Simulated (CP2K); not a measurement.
# C2H5F (SMILES CCF): levels of theory compared

Aim: a comparison of 4 runs (AM1, PM3, PM6, GFN1-xTB) of C2H5F. 

The results are computed with CP2K 2026.2.

### 1 The system as given

C2H5F has 8 atoms, charge 0, and is taken as a singlet. SMILES: `CCF`. The C1–H5 distance was set to 1.637 Å, away from the relaxed value. At this shape the atoms don't form one bonded unit as the SMILES string has it.

Bond lengths: C1–C2 1.504 Å, C2–F3 1.386 Å, C1–H4 1.093 Å, C1–H6 1.091 Å, C2–H7 1.094 Å, C2–H8 1.094 Å. Angles: C1–C2–F3 110.1°, C1–C2–H7 111.6°, C1–C2–H8 111.6°, F3–C2–H7 107.4°, F3–C2–H8 107.4°, C2–C1–H4 109.9°, C2–C1–H6 110.8°, H7–C2–H8 108.6°, H4–C1–H6 108.4°. A long bond or contact: C1–H5 1.637 Å.

### 2 A single-point energy at AM1 (run 1)

gas.inp

```
&GLOBAL
    PROJECT gas
    RUN_TYPE ENERGY
    PRINT_LEVEL MEDIUM
&END GLOBAL

&FORCE_EVAL
    METHOD Quickstep
    &DFT
        CHARGE 0
        MULTIPLICITY 1
        ! Quickstep
        &QS
            METHOD AM1
            EPS_DEFAULT 1.0E-10
            &SE
                &COULOMB
                    CUTOFF [angstrom] 50
                    RC_RANGE [angstrom] 0
                &END COULOMB
                &EXCHANGE
                    CUTOFF [angstrom] 50
                    RC_RANGE [angstrom] 0
                &END EXCHANGE
            &END SE
        &END QS
        &POISSON
            PERIODIC NONE
            POISSON_SOLVER ANALYTIC
        &END POISSON
        ! SCF settings
        &SCF
            SCF_GUESS ATOMIC
            EPS_SCF 1.0E-07
            MAX_SCF 150
            ADDED_MOS 2
            &DIAGONALIZATION
                ALGORITHM STANDARD
            &END DIAGONALIZATION
            &MIXING
                METHOD DIRECT_P_MIXING
                ALPHA 0.4
            &END MIXING
        &END SCF
        &PRINT
            &MOMENTS
                PERIODIC F
                REFERENCE COM
                MAX_MOMENT 1
            &END MOMENTS
            &MO ON
                ENERGIES T
                OCCUPATION_NUMBERS T
                NDIGITS 6
                &EACH
                    QS_SCF 0
                &END EACH
                ADD_LAST NUMERIC
            &END MO
            &HIRSHFELD OFF
            &END HIRSHFELD
        &END PRINT
    &END DFT
    &SUBSYS
        ! vacuum box
        &CELL
            ABC [angstrom] 11.1 10.7 10.7
            PERIODIC NONE
        &END CELL
        &COORD
            C     -0.656833     0.351117     0.183265
            C      0.153267    -0.814883     0.678365
            F      1.438167    -0.402183     0.994365
            H     -1.669033     0.021617    -0.064735
            H      0.018600     0.998500    -1.160400
            H     -0.725433     1.127217     0.947665
            H      0.238867    -1.597283    -0.081935
            H     -0.281433    -1.251783     1.582665
        &END COORD
        &TOPOLOGY
            &CENTER_COORDINATES
            &END CENTER_COORDINATES
        &END TOPOLOGY
    &END SUBSYS
&END FORCE_EVAL
```

Launch:

```bash
OMP_NUM_THREADS=1 cp2k.psmp -i gas.inp -o gas.out
```

The program printed:

```text
CP2K| version string:                                       CP2K version 2026.2
[...]
 GLOBAL| Method name                                                        CP2K
[...]
 GLOBAL| Run type                                                         ENERGY
[...]
                             - Atoms:                                          8
[...]
                             - Spherical basis functions:                     17
[...]
 Number of electrons:                                                         20
[...]
     1 P_Mix/Diag. 0.40E+00    0.0     0.74599163       -24.9614960099 -2.50E+01
[...]
    16 DIIS/Diag.  0.86E-07    0.0     0.00000010       -29.7077706019 -3.48E-13
  *** SCF run converged in    16 steps ***
  Core-core repulsion energy [eV]:                           1073.84232036351136
  Core Hamiltonian energy [eV]:                             -1302.60197817572794
  Two-electron integral energy [eV]:                        -1159.25978311860104
  Electronic energy [eV]:                                   -1882.23186973502834
  Total energy [eV]:                                         -808.38954937151698
  Atomic reference energy [eV]:                               807.84121813722015
  Heat of formation [kcal/mol]:                               -12.64481965807329
[...]
 SE_DIPOLE| Moment [Debye]          1.57397029       0.36837167       0.46327764
 SE_DIPOLE| Derivative [a.u.]       0.00000000       0.00000000       0.00000000
 ENERGY| Total FORCE_EVAL ( QS ) energy [hartree]            -29.707770601925638
[...]
```

Run time: 0.26 s. Hardware: 1 thread of Arm Neoverse V1, shared host.

### 3 A single-point energy at PM3 (run 2)

run.inp

```
&GLOBAL
 PROJECT run
 RUN_TYPE ENERGY
 PRINT_LEVEL MEDIUM
&END GLOBAL

&FORCE_EVAL
 METHOD QUICKSTEP
 &DFT
  &QS
   METHOD PM3
   EPS_DEFAULT 1.0E-10
   &SE
    &COULOMB
     CUTOFF [angstrom] 50
     RC_RANGE [angstrom] 0
    &END COULOMB
    &EXCHANGE
     CUTOFF [angstrom] 50
     RC_RANGE [angstrom] 0
    &END EXCHANGE
   &END SE
  &END QS
  &POISSON
   PERIODIC NONE
   POISSON_SOLVER ANALYTIC
  &END POISSON
  &SCF
   SCF_GUESS ATOMIC
   EPS_SCF 1.0E-06
   MAX_SCF 30
   &OT
    MINIMIZER DIIS
    PRECONDITIONER FULL_ALL
   &END OT
   &OUTER_SCF
    EPS_SCF 1.0E-06
    MAX_SCF 10
   &END OUTER_SCF
  &END SCF
  # extra output
  &PRINT
   &MOMENTS
    PERIODIC F
    REFERENCE COM
    MAX_MOMENT 1
   &END MOMENTS
   &MO_CUBES
    NLUMO 1
    NHOMO -1
    WRITE_CUBE F
   &END MO_CUBES
   &HIRSHFELD OFF
   &END HIRSHFELD
  &END PRINT
 &END DFT
 # structure
 &SUBSYS
  &CELL
   ABC 13.1 12.7 12.7
   PERIODIC NONE
  &END CELL
  &COORD
   C     -0.656833     0.351117     0.183265
   C      0.153267    -0.814883     0.678365
   F      1.438167    -0.402183     0.994365
   H     -1.669033     0.021617    -0.064735
   H      0.018600     0.998500    -1.160400
   H     -0.725433     1.127217     0.947665
   H      0.238867    -1.597283    -0.081935
   H     -0.281433    -1.251783     1.582665
  &END COORD
  &TOPOLOGY
   &CENTER_COORDINATES
   &END CENTER_COORDINATES
  &END TOPOLOGY
 &END SUBSYS
&END FORCE_EVAL
```

Launch:

```bash
OMP_NUM_THREADS=1 cp2k.psmp -i run.inp > run.out 2>&1
```

The program printed:

```text
CP2K| version string:                                       CP2K version 2026.2
[...]
 GLOBAL| Method name                                                        CP2K
[...]
 GLOBAL| Run type                                                         ENERGY
[...]
                             - Atoms:                                          8
[...]
                             - Spherical basis functions:                     17
[...]
 Number of electrons:                                                         20
[...]
     1 OT DIIS     0.15E+00    0.0     0.33708786       -24.2766077703 -2.43E+01
[...]
     8 OT DIIS     0.15E+00    0.0     0.00000033       -27.6616440000 -2.17E-10
  *** SCF run converged in     8 steps ***
  Core-core repulsion energy [eV]:                           1032.10165698742844
  Core Hamiltonian energy [eV]:                             -1222.77108343341638
  Two-electron integral energy [eV]:                        -1124.08437308324733
  Electronic energy [eV]:                                   -1784.81326997503993
  Total energy [eV]:                                         -752.71161298761172
  Atomic reference energy [eV]:                               752.28052013721981
  Heat of formation [kcal/mol]:                                -9.94123808409220
[...]
 SE_DIPOLE| Moment [Debye]          1.58835615       0.41704172       0.32710565
 SE_DIPOLE| Derivative [a.u.]       0.00000000       0.00000000       0.00000000
 *** WARNING in qs_scf_post_se.F:140 :: Printing of MO cube files not ***
 *** implemented for Semi-Empirical method.                           ***
 ENERGY| Total FORCE_EVAL ( QS ) energy [hartree]            -27.661644000007509
[...]
```

It took 0.54 s on 1 thread of Arm Neoverse V1, shared host.

Run 3 isn't shown in full; the table further down has it.

### 4 The energy at GFN1-xTB (run 4)

mol.inp

```
&GLOBAL
  PROJECT_NAME mol
  RUN_TYPE ENERGY
  PRINT_LEVEL MEDIUM
&END GLOBAL

&FORCE_EVAL
  METHOD QS
  &DFT
    CHARGE 0
    MULTIPLICITY 1
    &QS
      METHOD XTB
      EPS_DEFAULT 1.0E-10
      &XTB
        GFN_TYPE 1
        CHECK_ATOMIC_CHARGES F
      &END XTB
    &END QS
    &POISSON
      PERIODIC NONE
      POISSON_SOLVER ANALYTIC
    &END POISSON
    &SCF
      SCF_GUESS ATOMIC
      EPS_SCF 1.0E-07
      MAX_SCF 50
      &OT ON
        MINIMIZER DIIS
        PRECONDITIONER FULL_ALL
      &END OT
      &OUTER_SCF
        EPS_SCF 1.0E-07
        MAX_SCF 10
      &END OUTER_SCF
    &END SCF
    # extra output
    &PRINT
      &MOMENTS
        PERIODIC F
        REFERENCE COM
        MAX_MOMENT 1
      &END MOMENTS
      &MO_CUBES
        NLUMO 5
        NHOMO -1
        WRITE_CUBE F
      &END MO_CUBES
      &HIRSHFELD OFF
      &END HIRSHFELD
    &END PRINT
  &END DFT
  &SUBSYS
    # vacuum box
    &CELL
      ABC [angstrom] 13.1 12.7 12.7
      PERIODIC NONE
    &END CELL
    &COORD
      C     -0.656833     0.351117     0.183265
      C      0.153267    -0.814883     0.678365
      F      1.438167    -0.402183     0.994365
      H     -1.669033     0.021617    -0.064735
      H      0.018600     0.998500    -1.160400
      H     -0.725433     1.127217     0.947665
      H      0.238867    -1.597283    -0.081935
      H     -0.281433    -1.251783     1.582665
    &END COORD
    &TOPOLOGY
      &CENTER_COORDINATES
      &END CENTER_COORDINATES
    &END TOPOLOGY
  &END SUBSYS
&END FORCE_EVAL
```

Launch:

```bash
OMP_NUM_THREADS=1 cp2k.psmp mol.inp > mol.out
```

The program printed:

```text
CP2K| version string:                                       CP2K version 2026.2
[...]
 GLOBAL| Method name                                                        CP2K
[...]
 GLOBAL| Run type                                                         ENERGY
[...]
                             - Atoms:                                          8
[...]
                             - Spherical basis functions:                     22
[...]
 Number of electrons:                                                         20
[...]
     1 OT DIIS     0.15E+00    0.0     0.06415243       -11.9513965679 -1.20E+01
[...]
    10 OT DIIS     0.15E+00    0.0     0.00000004       -11.9956642852 -6.77E-13
  *** SCF run converged in    10 steps ***
[...]
 TB_DIPOLE| Moment [Debye]         -2.07724575      -0.52246176      -0.37459757
 TB_DIPOLE| Derivative [a.u.]       0.00000000       0.00000000       0.00000000
[...]
 ENERGY| Total FORCE_EVAL ( QS ) energy [hartree]            -11.995664285219892
[...]
```

Run time: 0.4 s. Hardware: 1 thread of Arm Neoverse V1, shared host.

### 5 All runs side by side

```tsv
run	level	SCF convergence threshold	SCF iteration cap	solver	energy (Eh)	dipole moment (D)	heat of formation (kcal/mol)	wall time
1	AM1	1e-07	150	DIAG	-29.707771	1.68	-12.6	0.26 s
2	PM3	1e-06	30	OT	-27.661644	1.67	-9.9	0.54 s
3	PM6	1e-06	50	OT	-28.742337	1.81	-8.9	0.7 s
4	GFN1-xTB	1e-07	50	OT	-11.995664	2.17	–	0.4 s
```

### 6 Outcome

| quantity | value |
| --- | --- |
| run 4: total energy | -11.99566 Eh |
| run 4: dipole moment (from atomic charges alone) | 2.17 D |
| run 4: HOMO energy | -12.80 eV |
| run 4: dispersion energy | -4.22 kJ/mol |

What this shows: The dipole moment runs from 1.67 D (PM3) to 2.17 D (GFN1-xTB). All runs together took 1.9 s, the longest 0.7 s.
